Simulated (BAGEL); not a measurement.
# UHF/6-31G(d) (density fitting with qzvpp-jkfit, spherical functions) run of C2H3O2 (SMILES [CH2]C(=O)O)

Aim: the energy change on altering one bond length of C2H3O2 at UHF/6-31G* (density fitting with qzvpp-jkfit, spherical functions), from 2 runs. 

Program for the calculation: BAGEL 1.2.2.

## Step 1: The molecule

C2H3O2 has 7 atoms, charge 0, and is taken as a doublet. SMILES: `[CH2]C(=O)O`. The coordinates come from a PBE0-D4/def2-TZVP relaxation.

Bond lengths: C1–C2 1.441 Å, C2–O3 1.211 Å, C2–O4 1.350 Å, C1–H5 1.080 Å, C1–H6 1.081 Å, O4–H7 0.967 Å. Angles: C1–C2–O3 124.6°, C1–C2–O4 112.9°, O3–C2–O4 122.4°, C2–C1–H5 118.0°, C2–C1–H6 121.1°, C2–O4–H7 106.3°, H5–C1–H6 120.9°.

## Step 2: The energy at UHF/6-31G(d) (density fitting with qzvpp-jkfit, spherical functions)

The input, job.json:

```json
{ "bagel": [

{
  "title": "molecule",
  "basis": "6-31gs.json",
  "df_basis": "qzvpp-jkfit",
  "angstrom": true,
  "geometry": [
    { "atom": "C", "xyz": [   -0.514300,    0.928600,    0.016900 ] },
    { "atom": "C", "xyz": [   -0.023600,   -0.417400,   -0.139200 ] },
    { "atom": "O", "xyz": [   -0.630900,   -1.312700,   -0.683900 ] },
    { "atom": "O", "xyz": [    1.205900,   -0.593500,    0.390500 ] },
    { "atom": "H", "xyz": [   -1.492200,    1.160900,   -0.377700 ] },
    { "atom": "H", "xyz": [    0.077200,    1.684500,    0.513800 ] },
    { "atom": "H", "xyz": [    1.439200,   -1.518500,    0.234100 ] }
  ]
},
{
  "title": "uhf",
  "nopen": 1
},
{
  "title": "print",
  "file": "orbitals.molden",
  "orbitals": true
}

]}
```

The basis set 6-31G* is read from a file made from the Basis Set Exchange's data (not shown).

Started as:

```bash
$ BAGEL_NUM_THREADS=1 BAGEL job.json > job.out
```

What it wrote:

```text
* using 1 threads per process

  ===============================================================
  ===============================================================

  *** Geometry ***

  { "atom" : "C", "xyz" : [     -0.971886,      1.754800,      0.031936 ] },
  { "atom" : "C", "xyz" : [     -0.044598,     -0.788772,     -0.263050 ] },
  { "atom" : "O", "xyz" : [     -1.192228,     -2.480643,     -1.292384 ] },
  { "atom" : "O", "xyz" : [      2.278821,     -1.121552,      0.737938 ] },
  { "atom" : "H", "xyz" : [     -2.819849,      2.193783,     -0.713750 ] },
  { "atom" : "H", "xyz" : [      0.145887,      3.183244,      0.970941 ] },
  { "atom" : "H", "xyz" : [      2.719694,     -2.869549,      0.442385 ] },

  Number of auxiliary basis functions:      358

  Since a DF basis is specified, we compute 2- and 3-index integrals:
    o Being stored without compression. Storage requirement is 0.011 GB

  Number of basis functions:       62
  Number of electrons      :       31

    * METHOD: MOLECULE                             0.09

  *** Open-shell HF ***

  === Nuclear Repulsion ===
   113.9257023441

      * DIIS with orbital gradients will be used.

  === UHF iteration (6-31gs.json) ===
      0       -226.93844432          0.05471382           0.04
      1       -227.08706694          0.03829119           0.04
      2       -227.13621152          0.02626105           0.04
      3       -227.17988501          0.00208955           0.04
      4       -227.18093743          0.00107159           0.04
      5       -227.18146765          0.00049232           0.04
      6       -227.18183690          0.00027358           0.04
      7       -227.18201519          0.00020917           0.04
      8       -227.18218453          0.00014657           0.04
      9       -227.18232728          0.00009153           0.04
     10       -227.18237516          0.00002967           0.04
     11       -227.18237821          0.00001087           0.04
     12       -227.18237872          0.00000678           0.04
     13       -227.18237913          0.00000280           0.04
     14       -227.18237921          0.00000103           0.04
     15       -227.18237922          0.00000045           0.04
     16       -227.18237923          0.00000021           0.04
     17       -227.18237923          0.00000006           0.04
     18       -227.18237923          0.00000004           0.04
     19       -227.18237923          0.00000003           0.04
     20       -227.18237923          0.00000002           0.04
     21       -227.18237923          0.00000001           0.04
    * SCF iteration converged.

    * S^2 (UHF) is 0.8033

    * Permanent dipole moment:
           (   -0.287189,    -0.525358,    -0.286959) a.u.

    * METHOD: UHF                                  0.90

    * METHOD: PRINT                                0.01

  ===============================================================
```

It took 1.1 s on 1 thread of Arm Neoverse V2, shared host.

## Step 3: The distorted shape at the same level

The input, input.json:

```json
{ "bagel": [

{
  "title": "molecule",
  "basis": "6-31gs.json",
  "df_basis": "qzvpp-jkfit",
  "angstrom": true,
  "geometry": [
    { "atom": "C", "xyz": [   -0.691770,    0.701804,   -0.132187 ] },
    { "atom": "C", "xyz": [   -0.201070,   -0.644196,   -0.288287 ] },
    { "atom": "O", "xyz": [   -0.808370,   -1.539496,   -0.832987 ] },
    { "atom": "O", "xyz": [    1.028430,   -0.820296,    0.241413 ] },
    { "atom": "H", "xyz": [   -1.669670,    0.934104,   -0.526787 ] },
    { "atom": "H", "xyz": [    0.077200,    1.684500,    0.513800 ] },
    { "atom": "H", "xyz": [    1.261730,   -1.745296,    0.085013 ] }
  ]
},
{ "title": "uhf", "nopen": 1 },
{ "title": "print", "file": "orbitals.molden", "orbitals": true }

]}
```

The basis set 6-31G* is read from a file made from the Basis Set Exchange's data (not shown).

Started as:

```bash
$ BAGEL_NUM_THREADS=1 BAGEL input.json > input.out
```

What it wrote:

```text
* using 1 threads per process

  ===============================================================
  ===============================================================

  *** Geometry ***

  { "atom" : "C", "xyz" : [     -1.307256,      1.326217,     -0.249797 ] },
  { "atom" : "C", "xyz" : [     -0.379967,     -1.217354,     -0.544783 ] },
  { "atom" : "O", "xyz" : [     -1.527598,     -2.909226,     -1.574117 ] },
  { "atom" : "O", "xyz" : [      1.943451,     -1.550135,      0.456204 ] },
  { "atom" : "H", "xyz" : [     -3.155219,      1.765201,     -0.995483 ] },
  { "atom" : "H", "xyz" : [      0.145887,      3.183244,      0.970941 ] },
  { "atom" : "H", "xyz" : [      2.384324,     -3.298131,      0.160651 ] },

  Number of auxiliary basis functions:      358

  Since a DF basis is specified, we compute 2- and 3-index integrals:
    o Being stored without compression. Storage requirement is 0.011 GB

  Number of basis functions:       62
  Number of electrons      :       31

    * METHOD: MOLECULE                             0.09

  *** Open-shell HF ***

  === Nuclear Repulsion ===
   112.8455413168

      * DIIS with orbital gradients will be used.

  === UHF iteration (6-31gs.json) ===
      0       -226.88268210          0.05473730           0.04
      1       -227.03429823          0.03888881           0.04
      2       -227.08588739          0.02694434           0.04
      3       -227.13258990          0.00224288           0.04
      4       -227.13401759          0.00116923           0.04
      5       -227.13477202          0.00053870           0.04
      6       -227.13528105          0.00029136           0.04
      7       -227.13553079          0.00021591           0.04
      8       -227.13575430          0.00014505           0.04
      9       -227.13590987          0.00009940           0.04
     10       -227.13597393          0.00003583           0.04
     11       -227.13597664          0.00001584           0.04
     12       -227.13597792          0.00000907           0.04
     13       -227.13598149          0.00000588           0.04
     14       -227.13598377          0.00000368           0.04
     15       -227.13598492          0.00000219           0.04
     16       -227.13598543          0.00000117           0.04
     17       -227.13598554          0.00000044           0.04
     18       -227.13598555          0.00000022           0.04
     19       -227.13598556          0.00000011           0.04
     20       -227.13598556          0.00000005           0.04
     21       -227.13598556          0.00000003           0.04
     22       -227.13598556          0.00000002           0.04
     23       -227.13598556          0.00000002           0.04
     24       -227.13598556          0.00000001           0.04
    * SCF iteration converged.

    * S^2 (UHF) is 0.8201

    * Permanent dipole moment:
           (   -0.275903,    -0.483982,    -0.269714) a.u.

    * METHOD: UHF                                  1.00

    * METHOD: PRINT                                0.01

  ===============================================================
```

Run time: 1.2 s. Hardware: 1 thread of Arm Neoverse V2, shared host.

## Step 4: Summary of results

At UHF/6-31G* (density fitting with qzvpp-jkfit, spherical functions):

| quantity | value |
| --- | --- |
| first shape: total energy | -227.18238 Eh |
| first shape: dipole moment | 1.69 D |
| first shape: ⟨S²⟩ | 0.803 |
| distorted shape: total energy | -227.13599 Eh |
| distorted shape: dipole moment | 1.57 D |
| distorted shape: ⟨S²⟩ | 0.820 |
| energy change with the C1–H6 bond stretched from 1.081 to 1.405 Å | 1.262 eV |

In words: With the C1–H6 bond stretched from 1.081 to 1.405 Å the energy rises by 1.26 eV (122 kJ/mol). The first shape isn't relaxed at this level, so the change isn't measured from a minimum.
